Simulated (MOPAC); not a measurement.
# AlSiH6O− (SMILES [AlH3-][O][SiH3]) at PM7-HH (photon energies (0, 0.25, 0.5) eV)

What is the energy difference between two shapes of AlSiH6O− at PM7-HH (photon energies (0, 0.25, 0.5) eV)? 

The calculation is run with MOPAC 23.2.5.

4 further runs of the same task are left out: 4 set aside as unsound or not needed.

## (1) Starting point

AlSiH6O− has 9 atoms, charge -1, and is taken as a singlet. As SMILES, `[AlH3-][O][SiH3]`. The shape comes from GFN2-xTB, which is rough for such elements, and wasn't checked as a minimum.

Bond lengths: Al1–O2 1.751 Å, O2–Si3 1.580 Å, Al1–H4 1.612 Å, Al1–H5 1.612 Å, Al1–H6 1.611 Å, Si3–H7 1.477 Å, Si3–H8 1.476 Å, Si3–H9 1.476 Å. Some angles: Al1–O2–Si3 179.9°, O2–Al1–H4 106.7°, O2–Al1–H5 107.0°, O2–Al1–H6 106.8°, O2–Si3–H7 111.4°, O2–Si3–H8 111.3°, O2–Si3–H9 111.3°, H4–Al1–H5 111.8°, H4–Al1–H6 112.1°, H5–Al1–H6 112.1°.

## (2) The polarisability at PM7-HH (photon energies (0, 0.25, 0.5) eV)

File mol.xyz:

```xyz
9
polarizability of AlH6OSi
Al    -0.811150     1.144860    -0.957400
O      0.024920    -0.033550     0.030920
Si     0.779820    -1.098680     0.921160
H     -1.937410     0.340580    -1.783660
H      0.288960     1.805660    -1.932850
H     -1.455430     2.224130     0.050270
H      2.216180    -1.161830     0.582950
H      0.218760    -2.451140     0.731920
H      0.675340    -0.770030     2.356680
```

File job.mop:

```
PM7-HH SCFCRT=1D-12 CHARGE=-1 1SCF POLAR(E=(0.0,0.25,0.5)) AUX(PRECISION=6) T=10M THREADS=1
polarizability of AlH6OSi

Al -0.81115 1  1.14486 1 -0.95740 1
O   0.02492 1 -0.03355 1  0.03092 1
Si  0.77982 1 -1.09868 1  0.92116 1
H  -1.93741 1  0.34058 1 -1.78366 1
H   0.28896 1  1.80566 1 -1.93285 1
H  -1.45543 1  2.22413 1  0.05027 1
H   2.21618 1 -1.16183 1  0.58295 1
H   0.21876 1 -2.45114 1  0.73192 1
H   0.67534 1 -0.77003 1  2.35668 1
```

Launch:

```bash
obabel mol.xyz -omop -xk "PM7-HH SCFCRT=1D-12 CHARGE=-1 1SCF POLAR(E=(0.0,0.25,0.5)) AUX(PRECISION=6) T=10M THREADS=1" -O job.mop
mopac job.mop
```

job.out:

```text
MOPAC v23.2.5
PM7-HH CALCULATION RESULTS
[...]
           Empirical Formula: H6 O Al Si  =     9 atoms
      MOLECULAR POINT GROUP   :   C3v
[...]
     SCF FIELD WAS ACHIEVED
[...]
          FINAL HEAT OF FORMATION =       -147.38613 KCAL/MOL =    -616.66358 KJ/MOL
          COSMO AREA              =        130.23 SQUARE ANGSTROMS
          COSMO VOLUME            =        120.69 CUBIC ANGSTROMS
          IONIZATION POTENTIAL    =          4.916511 EV
          HOMO LUMO ENERGIES (EV) =         -4.917  5.736
          NO. OF FILLED LEVELS    =         10
          MOLECULAR WEIGHT        =         77.1138         POINT GROUP:  C3v
[...]
              NET ATOMIC CHARGES AND DIPOLE CONTRIBUTIONS
  ATOM NO.   TYPE          CHARGE      No. of ELECS.   s-Pop       p-Pop       d-Pop
    1         Al          -0.258126        3.2581     0.58854     2.09581     0.57378
    2          O          -0.638410        6.6384     1.59794     5.04047
    3         Si           0.187548        3.8125     0.88157     2.69708     0.23381
    4          H          -0.107836        1.1078     1.10784
    5          H          -0.108060        1.1081     1.10806
    6          H          -0.108315        1.1083     1.10832
    7          H           0.011017        0.9890     0.98898
    8          H           0.011131        0.9889     0.98887
    9          H           0.011051        0.9889     0.98895
 DIPOLE           X         Y         Z       TOTAL
 POINT-CHG.     3.434    -4.843     4.052     7.187
 HYBRID         0.425    -0.575     0.503     0.874
 SUM            3.859    -5.418     4.555     8.061
[...]
          CARTESIAN COORDINATES
    NO.       ATOM         X         Y         Z
     1        Al       -1.7097   -0.0000   -0.0000
     2         O        0.0409    0.0010   -0.0004
     3        Si        1.6210   -0.0003    0.0001
     4         H       -2.1720   -0.5917    1.4262
     5         H       -2.1795   -0.9433   -1.2199
     6         H       -2.1760    1.5289   -0.2005
     7         H        2.1589   -0.8507   -1.0811
     8         H        2.1572   -0.5123    1.2768
     9         H        2.1595    1.3604   -0.1954
 ENERGY OF "REORIENTED" SYSTEM WITHOUT FIELD:     -147.3861323115
[...]
 * JOB ENDED NORMALLY *
[...]
```

It took 0.1 s on 1 thread of Arm Neoverse N1, shared host.

## (3) The distorted shape at the same level

File mol.xyz:

```xyz
9
AlH6OSi
Al    -0.833816     1.121388    -0.911608
O      0.062790     0.024426     0.055130
Si     0.825294    -1.099922     0.946412
H     -1.901106     0.351141    -1.782887
H      0.350643     1.902060    -1.883190
H     -1.561581     2.196103     0.090064
H      2.231717    -1.215442     0.531953
H      0.206284    -2.507466     0.734487
H      0.616315    -0.822708     2.357343
```

File calc.mop:

```
PM7-HH CHARGE=-1 POLAR(E=(0.0,0.25,0.5)) SCFCRT=1D-12 1SCF AUX(PRECISION=6) THREADS=1
AlH6OSi

Al -0.83382 1  1.12139 1 -0.91161 1
O   0.06279 1  0.02443 1  0.05513 1
Si  0.82529 1 -1.09992 1  0.94641 1
H  -1.90111 1  0.35114 1 -1.78289 1
H   0.35064 1  1.90206 1 -1.88319 1
H  -1.56158 1  2.19610 1  0.09006 1
H   2.23172 1 -1.21544 1  0.53195 1
H   0.20628 1 -2.50747 1  0.73449 1
H   0.61631 1 -0.82271 1  2.35734 1
```

Launch:

```bash
obabel mol.xyz -omop -xk "PM7-HH CHARGE=-1 POLAR(E=(0.0,0.25,0.5)) SCFCRT=1D-12 1SCF AUX(PRECISION=6) THREADS=1" -O calc.mop
mopac calc.mop
```

calc.out:

```text
MOPAC v23.2.5
PM7-HH CALCULATION RESULTS
[...]
           Empirical Formula: H6 O Al Si  =     9 atoms
      MOLECULAR POINT GROUP   :   C1
[...]
     SCF FIELD WAS ACHIEVED
[...]
          FINAL HEAT OF FORMATION =       -141.54685 KCAL/MOL =    -592.23203 KJ/MOL
          COSMO AREA              =        131.31 SQUARE ANGSTROMS
          COSMO VOLUME            =        121.54 CUBIC ANGSTROMS
          IONIZATION POTENTIAL    =          4.695185 EV
          HOMO LUMO ENERGIES (EV) =         -4.695  5.463
          NO. OF FILLED LEVELS    =         10
          MOLECULAR WEIGHT        =         77.1138         POINT GROUP:  C1
[...]
              NET ATOMIC CHARGES AND DIPOLE CONTRIBUTIONS
  ATOM NO.   TYPE          CHARGE      No. of ELECS.   s-Pop       p-Pop       d-Pop
    1         Al          -0.348983        3.3490     0.58091     2.20749     0.56059
    2          O          -0.626943        6.6269     1.60358     5.02337
    3         Si           0.193456        3.8065     0.89224     2.69189     0.22242
    4          H          -0.091230        1.0912     1.09123
    5          H          -0.085647        1.0856     1.08565
    6          H          -0.087308        1.0873     1.08731
    7          H           0.016084        0.9839     0.98392
    8          H           0.013790        0.9862     0.98621
    9          H           0.016781        0.9832     0.98322
 DIPOLE           X         Y         Z       TOTAL
 POINT-CHG.     3.656    -5.180     4.221     7.617
 HYBRID         0.535    -0.701     0.606     1.070
 SUM            4.192    -5.882     4.827     8.687
[...]
          CARTESIAN COORDINATES
    NO.       ATOM         X         Y         Z
     1        Al       -1.7027   -0.0119   -0.0164
     2         O        0.0109    0.0294    0.0435
     3        Si        1.6348   -0.0029   -0.0014
     4         H       -2.1980   -0.5356   -1.4206
     5         H       -2.1801    1.6147    0.2710
     6         H       -2.2249   -0.9909    1.1907
     7         H        2.1762    1.3637    0.0465
     8         H        2.1535   -0.6157   -1.3298
     9         H        2.1296   -0.9014    1.0278
 ENERGY OF "REORIENTED" SYSTEM WITHOUT FIELD:     -141.5468526455
[...]
 * JOB ENDED NORMALLY *
[...]
```

Wall time 0.1 s (1 thread of Arm Neoverse N1, shared host).

## (4) What came out

At PM7-HH (photon energies (0, 0.25, 0.5) eV):

| quantity | value |
| --- | --- |
| first shape: HOMO energy | -4.92 eV |
| first shape: LUMO energy | 5.74 eV |
| first shape: HOMO–LUMO gap | 10.65 eV |
| first shape: heat of formation | -147.4 kcal/mol |
| first shape: mean static polarisability | 48.0 bohr³ |
| distorted shape: HOMO energy | -4.70 eV |
| distorted shape: LUMO energy | 5.46 eV |
| distorted shape: HOMO–LUMO gap | 10.16 eV |
| distorted shape: heat of formation | -141.5 kcal/mol |
| distorted shape: mean static polarisability | 48.5 bohr³ |
| energy change with the atoms displaced | 0.253 eV |

In words: With the atoms displaced the energy rises by 0.25 eV (24.4 kJ/mol). The first shape isn't relaxed at this level, so the change isn't measured from a minimum.
